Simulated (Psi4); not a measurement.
**UTPSS/cc-pVTZ run of SiH2Cl (chlorosilyl radical)**

Aim: the vertical ionisation energy of SiH2Cl (chlorosilyl radical) at UTPSS/cc-pVTZ, from 2 runs. 

Program for the calculation: Psi4 1.11.

1 further run of the same task is left out (set aside as unsound or not needed).

### Step 1. Starting point

SiH2Cl: 4 atoms, total charge 0, spin state doublet. SMILES: `[SiH2]Cl`. The shape is that of a GFN2-xTB optimisation.

Bond lengths: Si1–Cl2 2.022 Å, Si1–H3 1.451 Å, Si1–H4 1.451 Å. Angles: Cl2–Si1–H3 110.3°, Cl2–Si1–H4 110.2°, H3–Si1–H4 114.9°.

### Step 2. Energy and forces at UTPSS/cc-pVTZ

File calc.dat:

```
memory 1600 mb

molecule system {
  0 2
  Si    -0.53588853     0.44918790     0.24866906
  Cl     3.01919653    -0.11264657     1.53273796
  H     -2.01255832    -1.84868127     0.49758379
  H     -0.47074967     1.51215884    -2.27897191
  units bohr
  symmetry c1
}

set {
  reference            uks
  puream               true
  e_convergence        1e-09
  d_convergence        1e-08
  scf_type             pk
  dft_radial_points    99
  dft_spherical_points 590
  maxiter              200
}

E, wfn = gradient('tpss/cc-pVTZ', return_wfn=True)
oeprop(wfn, 'MAYER_INDICES', 'MULLIKEN_CHARGES', 'WIBERG_LOWDIN_INDICES', title='TPSS')
```

Launch:

```
$ psi4 -i calc.dat -o calc.out -n 1
```

calc.out:

```text
[...]
  Running in c1 symmetry.
[...]
  Nuclear repulsion =   78.978688623151612
[...]
  Multiplicity = 2
[...]
  Nalpha       = 17
  Nbeta        = 16
[...]
    Number of basis functions: 96
[...]
   @UKS iter   1:  -750.90378347009550   -1.34877e-01   3.70724e-03 DIIS/ADIIS
[...]
   @UKS iter  11:  -750.96288967819260   -1.77351e-11   9.58344e-09 DIIS
[...]
   @S^2 Observed:                7.524106358E-01
[...]
  @UKS Final Energy:  -750.96288967819260
   => Energetics <=
    Nuclear Repulsion Energy =             78.9786886231516121
    One-Electron Energy =               -1194.8009023178128700
    Two-Electron Energy =                 414.8201742982364522
    DFT Exchange-Correlation Energy =     -49.9608502817677831
    Empirical Dispersion Energy =           0.0000000000000000
    VV10 Nonlocal Energy =                  0.0000000000000000
    Total Energy =                       -750.9628896781925960
[...]
 Multipole Moments:
 ------------------------------------------------------------------------------------
     Multipole            Electronic (a.u.)      Nuclear  (a.u.)        Total (a.u.)
 ------------------------------------------------------------------------------------
 L = 1.  Multiply by 2.5417464519 to convert [e a0] to [Debye]
 Dipole X            :          3.0798859           -3.4048088           -0.3249229
 Dipole Y            :          0.1684381           -0.1734506           -0.0050125
 Dipole Z            :          1.9085745           -2.0930649           -0.1844904
 Magnitude           :                                                    0.3736800
[...]
  -Total Gradient:
     Atom            X                  Y                   Z
    ------   -----------------  -----------------  -----------------
       1        0.013339790381    -0.014674565531    -0.010192610468
       2       -0.018143575603     0.004175180411    -0.005095623469
       3        0.005611934132     0.012378493346     0.001763247209
       4       -0.000812488175    -0.001878376653     0.013523492230
[...]
  Mulliken Charges: (a.u.)
   Center  Symbol    Alpha    Beta     Spin     Total
       1    SI     7.30413  6.43264  0.87149  0.26323
       2    CL     8.62502  8.55519  0.06983 -0.18021
       3     H     0.53546  0.50606  0.02940 -0.04152
       4     H     0.53539  0.50611  0.02928 -0.04150
   Total alpha = 17.00000, Total beta = 16.00000, Total charge = -0.00000
  Mayer Bond Indices:
  Total Bond Index:
  Irrep: 1 Size: 4 x 4
[...]
```

Wall time 1.7 min (1 thread of Intel Xeon Platinum 8259CL at 2.50GHz (Skylake/Cascade Lake), shared host); peak memory 1.1 GiB.

### Step 3. The singlet cation: the energy at TPSS/cc-pVTZ

File clh2si.in:

```
memory 1600 MB

molecule {
  1 1
  Si    -0.283580     0.237700     0.131590
  Cl     1.597690    -0.059610     0.811090
  H     -1.065000    -0.978280     0.263310
  H     -0.249110     0.800200    -1.205980
  units angstrom
  symmetry c1
  no_reorient
  no_com
}

set globals {
  puream true
  e_convergence 1e-09
  d_convergence 1e-08
  scf_type pk
  dft_radial_points 99
  dft_spherical_points 590
}

e, wfn = energy("tpss/cc-pVTZ", return_wfn=True)
oeprop(wfn, "MULLIKEN_CHARGES", "DIPOLE", "WIBERG_LOWDIN_INDICES", title="TPSS")
print_variables()
```

Launch:

```
$ psi4 clh2si.in clh2si.out -n 1
```

clh2si.out:

```text
[...]
  Running in c1 symmetry.
[...]
  Nuclear repulsion =   78.978688451799243
[...]
  Multiplicity = 1
[...]
  Nalpha       = 16
  Nbeta        = 16
[...]
    Number of basis functions: 96
[...]
   @RKS iter   1:  -750.62045770949294    1.48449e-01   2.77501e-03 ADIIS/DIIS
[...]
   @RKS iter  11:  -750.64836101729702   -3.06954e-12   2.75020e-09 DIIS
[...]
    Orbital Energies [Eh]
    ---------------------
    Doubly Occupied:
       1A   -101.290012     2A    -66.045371     3A     -9.513788
       4A     -7.292377     5A     -7.287576     6A     -7.283839
       7A     -5.460245     8A     -3.841608     9A     -3.833398
      10A     -3.829181    11A     -1.028661    12A     -0.759110
      13A     -0.616446    14A     -0.614834    15A     -0.562609
      16A     -0.532998
[...]
  @RKS Final Energy:  -750.64836101729702
   => Energetics <=
    Nuclear Repulsion Energy =             78.9786884517992434
    One-Electron Energy =               -1185.8730882350378124
    Two-Electron Energy =                 405.8916865867273600
    DFT Exchange-Correlation Energy =     -49.6456478207857685
    Empirical Dispersion Energy =           0.0000000000000000
    VV10 Nonlocal Energy =                  0.0000000000000000
    Total Energy =                       -750.6483610172970202
[...]
 Multipole Moments:
 ------------------------------------------------------------------------------------
     Multipole            Electronic (a.u.)      Nuclear  (a.u.)        Total (a.u.)
 ------------------------------------------------------------------------------------
 L = 1.  Multiply by 2.5417464519 to convert [e a0] to [Debye]
 Dipole X            :        -41.6072999           41.3405936           -0.2667063
 Dipole Y            :         -3.5278186            4.0371164            0.5092978
 Dipole Z            :        -27.2856027           27.7565241            0.4709214
 Magnitude           :                                                    0.7431578
[...]
  Mulliken Charges: (a.u.)
   Center  Symbol    Alpha    Beta     Spin     Total
       1    SI     6.64157  6.64157  0.00000  0.71687
       2    CL     8.44088  8.44088  0.00000  0.11824
       3     H     0.45877  0.45877  0.00000  0.08247
       4     H     0.45878  0.45878  0.00000  0.08243
   Total alpha = 16.00000, Total beta = 16.00000, Total charge =  1.00000
  Wiberg Bond Indices using Orthogonal Lowdin Orbitals:
[...]
```

It took 44 s on 1 thread of Intel Xeon Platinum 8259CL at 2.50GHz (Skylake/Cascade Lake), shared host; peak memory 1.1 GiB.

### Step 4. Summary of results

Level: UTPSS/cc-pVTZ.

| quantity | value |
| --- | --- |
| doublet SiH2Cl: total energy | -750.96289 Eh |
| doublet SiH2Cl: dipole moment | 0.95 D |
| doublet SiH2Cl: HOMO energy (highest over α and β) | -5.28 eV |
| doublet SiH2Cl: LUMO energy (lowest over α and β) | -3.36 eV |
| doublet SiH2Cl: ⟨S²⟩ | 0.752 |
| doublet SiH2Cl: largest force on an atom | 1.147 eV/Å |
| singlet cation: total energy | -750.64836 Eh |
| singlet cation: HOMO energy | -14.50 eV |
| singlet cation: LUMO energy | -11.56 eV |
| singlet cation: HOMO–LUMO gap | 2.94 eV |
| vertical ionisation energy (to the singlet cation) | 8.559 eV |

What this shows: Removing an electron at fixed nuclei costs 8.56 eV (197 kcal/mol). The largest force (doublet SiH2Cl) is 1.15 eV/Å: the shape isn't a stationary point for this species at this level. Only the singlet of the ionised species was computed; a triplet could lie lower. Mulliken charges (doublet SiH2Cl) run from -0.18 on Cl2 to +0.26 on Si1; they depend strongly on the basis. Mulliken charges (singlet cation) run from +0.08 on H4 to +0.72 on Si1.
